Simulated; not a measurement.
## Chalcopyrite ZnSnAs₂

Calculation: PBE-D3(BJ) (plane waves, PAW).

Run with plane-wave cutoff 500 eV, scalar-relativistic PAW data made under PBE.

Cell (relaxed at this level):

```
SnZnAs2
1.0
   -2.92747     2.92747     5.88564
    2.92747    -2.92747     5.88564
    2.92747     2.92747    -5.88564
Zn Sn As
2 2 4
Direct
  0.00000   0.00000   0.00000
  0.75000   0.25000   0.50000
  0.50000   0.50000   0.00000
  0.25000   0.75000   0.50000
  0.87500   0.90028   0.52528
  0.09972   0.62500   0.97472
  0.37500   0.34972   0.47472
  0.65028   0.12500   0.02528
```

```json
{
 "equilibrium_volume_per_atom": "25.22 Å³/atom",
 "lattice_constant_a": "5.855 Å",
 "lattice_parameter_c": "11.771 Å"
}
```

Spin–orbit coupling is not included.

Static lattice: no zero-point or thermal effects.

The program is an electronic-structure code.
